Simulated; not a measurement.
Match the barriers

Saddle point of C3H7NO, closed shell (C₃H₇NO (COC(C)=N) → C₃H₇NO (C=C(N)OC); bonds formed: H1–N6; bonds broken: H1–C2), PBE0-D4/def2-TZVP structure:

```csv
atom,x (Å),y (Å),z (Å)
H1,-0.4537,-1.7988,-0.7691
C2,1.0365,-1.4770,-0.6993
C3,0.2348,-0.3909,-0.2391
O4,0.6806,0.6946,0.3667
C5,-0.2790,1.5519,0.9682
N6,-1.0316,-0.7124,-0.4332
H7,1.1134,-1.4951,-1.7855
H8,1.9726,-1.7037,-0.1964
H9,-0.7797,2.1613,0.2116
H10,0.2688,2.2026,1.6471
H11,-1.0190,0.9672,1.5206
H12,-1.7437,0.0004,-0.5915
```

Program: an electronic-structure code. Basis: def2-TZVPP, with def2-QZVPP for the basis limit. Cores are frozen in the correlated methods. Extrapolation: Hartree–Fock as exp(−7.88 √X), correlation as X^−2.97. Four methods, as single points on the PBE0-D4 structures, gave these electronic barriers from the start structure: 2.615, 2.823, 3.172, 3.600 eV.

The methods were, in alphabetical order, BHLYP-D4, HF, PBE-D4, PBE0-D4. Which gave which? (A judgement: the text doesn't fix the answer.)

Computed: PBE-D4 2.615; PBE0-D4 2.823; BHLYP-D4 3.172; HF 3.600 eV. For comparison, CCSD(T) at an estimated basis limit (MP2 extrapolated from triple and quadruple zeta, plus CCSD(T) − MP2 in triple zeta) gives 3.007 eV.

No T1 diagnostic of these runs exceeds 0.015.

For scale, one of the runs: CCSD(T)/def2-TZVPP, 253 basis functions (an equivalent command: `dft run in.yaml --threads 4`). Hardware: 4 CPU threads, shared host. Wall time 2.2 min; peak host memory 6 GiB.
